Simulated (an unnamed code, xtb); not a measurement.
Redistribution: C3H8S2 + CH4O → C2H6S2 + C2H6O

Species: C3H8S2 (methyl ethyl disulfide) `CCSSC`, singlet; CH4O (methanol) `CO`, singlet; C2H6S2 (dimethyl disulfide) `CSSC`, singlet; C2H6O (ethanol) `CCO`, singlet. The partners trade CH3 for H; both sit on C, so the bond types are kept.

Shapes, held fixed at every level: PBE0-D4/def2-TZVP. Flexible molecules stand in one conformer, not always the lowest. Programs: unnamed code, xtb 6.7.1. The zero-point and thermal change to 298 K, harmonic and unscaled (PBE0-D4/def2-TZVP), is -0.7 kJ/mol.

**Question.** Estimate ΔH(298 K) of this reaction.

**Answer.** The highest level, CCSD(T)/CBS estimate, gives ΔH(298 K) = -6.4 kJ/mol; the levels span -9.1 to -3.7. The column of differences is taken from that level and isn't an error. No measured value is set beside it here. The CBS estimate extrapolates MP2 from def2-TZVPP and def2-QZVPP and adds CCSD(T) − MP2 in the triple-zeta set, cores frozen.

```json
{"level": "GFN2-xTB", "kind": "semi-empirical", "ΔH(298 K) (kJ/mol)": "-3.7", "less CCSD(T)/CBS estimate": "+2.7"}
{"level": "r2SCAN-D4/def2-TZVPP", "kind": "meta-GGA", "ΔH(298 K) (kJ/mol)": "-9.1", "less CCSD(T)/CBS estimate": "-2.7"}
{"level": "r2SCAN0-D4/def2-TZVPP", "kind": "global hybrid", "ΔH(298 K) (kJ/mol)": "-8.8", "less CCSD(T)/CBS estimate": "-2.4"}
{"level": "wB97X-V/def2-TZVPP", "kind": "range-separated hybrid", "ΔH(298 K) (kJ/mol)": "-8.6", "less CCSD(T)/CBS estimate": "-2.2"}
{"level": "MP2/def2-TZVPP", "kind": "perturbation theory", "ΔH(298 K) (kJ/mol)": "-4.9", "less CCSD(T)/CBS estimate": "+1.5"}
{"level": "CCSD/def2-SVP", "kind": "coupled cluster or CI", "ΔH(298 K) (kJ/mol)": "-5.9", "less CCSD(T)/CBS estimate": "+0.5"}
{"level": "CCSD(T)/def2-TZVPP", "kind": "coupled cluster or CI", "ΔH(298 K) (kJ/mol)": "-7.0", "less CCSD(T)/CBS estimate": "-0.6"}
{"level": "CCSD/def2-TZVPP", "kind": "coupled cluster or CI", "ΔH(298 K) (kJ/mol)": "-8.2", "less CCSD(T)/CBS estimate": "-1.8"}
{"level": "CCSD(T)/CBS estimate", "kind": "coupled cluster or CI", "ΔH(298 K) (kJ/mol)": "-6.4", "less CCSD(T)/CBS estimate": "0.0"}
```

Run times: wall time on various Arm Neoverse and Intel Xeon processors (where recorded). For example: r2SCAN-D4/def2-TZVPP single point in the unnamed code (4 runs, 6 to 13 atoms), 2.6 to 15 s each on 2 to 4 threads; wB97X-V/def2-TZVPP single point in the unnamed code (4 runs, 6 to 13 atoms), 4 to 23 s each on 2 to 4 threads; PBE0-D4/def2-TZVP vibrational analysis in the unnamed code (4 runs, 6 to 13 atoms), 29 s to 9.3 min each on 2 to 4 threads. Each time covers all that its run computed. Some hosts were shared, so the times are rough. The unnamed code was a development build.
